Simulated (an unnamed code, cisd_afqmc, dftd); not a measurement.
Reaction: H2O2 (hydrogen peroxide, SMILES OO) → HO2 (SMILES O[O], doublet) + H (doublet) (the H-O bond breaks)
Each species at its own B3LYP-D3(BJ)/def2-TZVP minimum (unnamed code).

Wanted: bond dissociation energy (enthalpy at 298 K, B3LYP-D3(BJ) rigid-rotor harmonic-oscillator terms), in kcal/mol. Open shells are spin-unrestricted; no spin-orbit coupling. Cores are frozen in correlated methods. Rows without X2C or -DK are non-relativistic. AFQMC is phaseless with a CISD trial state; ± is one standard error, without the phaseless bias. Outlying blocks are dropped, and bars are widened where a walk drifts. Over all cases where full CI ran beside it in this data, AFQMC minus full CI had a median of +0.1 mEh and passed +0.4 mEh in a tenth of the cases. CBS(X,Y): correlation extrapolated as X^-3, Hartree-Fock from the larger set (Q,5: extrapolated as (X+1)exp(-9√X)). A bracket is a step between two methods taken in the basis named. The functionals are non-relativistic, so their misses hold any scalar relativity. '+ core + X2C': CCSD(T) terms for core correlation (cc-pwCVTZ) and scalar relativity (cc-pVTZ-DK). For partners of very few electrons the exact lower level stands in for a higher one.

From measured enthalpies of formation at 298 K: 87.4 kcal/mol (Active Thermochemical Tables 1.112 (ions: stationary electron), as tabulated in the package chemicals). The calculations leave out spin-orbit terms.

```csv
level,program,bond dissociation energy (kcal/mol),error against that value
r2SCAN-D4/def2-TZVPD,unnamed code + dftd4,80.3,-7.1
B3LYP/def2-TZVPD,unnamed code,82.0,-5.4
PBE0/def2-TZVPD,unnamed code,80.0,-7.4
CAM-B3LYP-D4/def2-TZVPD,unnamed code + dftd4,82.7,-4.7
wB97M-V/def2-TZVPD,unnamed code,84.2,-3.2
MP2/cc-pV5Z,unnamed code,92.4,5.0
CCSD/cc-pVTZ,unnamed code,84.3,-3.1
AFQMC/CISD/cc-pVTZ,cisd_afqmc,85.4 ± 0.4,-2.0
"CCSD(T)/CBS(cc-pVQZ,cc-pV5Z) + [AFQMC/CISD - CCSD(T)]/cc-pVDZ + core + X2C",unnamed code + cisd_afqmc,88.0 ± 0.3,0.6
"CCSD(T)/CBS(cc-pVQZ,cc-pV5Z) + [CCSDT(Q) - CCSD(T)]/cc-pVTZ + [CCSDTQ - CCSDT(Q)]/cc-pVDZ + core + X2C",unnamed code,87.3,-0.1
```
